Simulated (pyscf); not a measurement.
A first-order saddle from PySCF, ωB97X-D3(BJ)/def2-SVP:

```
Nb
F 1 1.8395
F 1 1.8450 2 105.80
O 1 1.8510 2 100.94 3 -96.63
H 4 0.9617 1 152.40 2 -148.15
F 1 1.8645 2 99.24 4 -171.62
F 1 2.1675 2 82.42 6 83.65
H 7 1.1402 1 68.57 2 -178.54
H 8 1.0430 7 148.57 1 -2.51
```

Surface: singlet, charge 0. Lowest wavenumbers (cm⁻¹): 828i, 79, 151, 171, 218.

### Question
Name the species on either side of this saddle.

### Answer
HO–Nb(F)(F)(F)–F + hydrogen (H₂) ⇌ HO–NbH(F)(F)–F + hydrogen fluoride (HF), a four-centre exchange read from left to right: F–Nb, H–H broken and H–Nb, F–H formed. At ωB97M-D3(BJ)/def2-TZVP it lies +33.3 kcal/mol from the left side and +2.0 kcal/mol from the right (each side as separated species at their lowest minima found). On the product side the descent ends in an adduct with a F–Nb contact, 5.0 kcal/mol under the separated species and 5.5 kcal/mol under the saddle at ωB97X-D3(BJ)/def2-TZVP. What is counted as broken (F–Nb) persists as a longer contact in the product adduct; parting that adduct is a step of its own. At the saddle there is also a short H–Nb contact that neither side keeps. This is the saddle that the search found; another between the same sides may lie lower. Elements past Kr carry the def2 core potentials, without spin-orbit coupling.
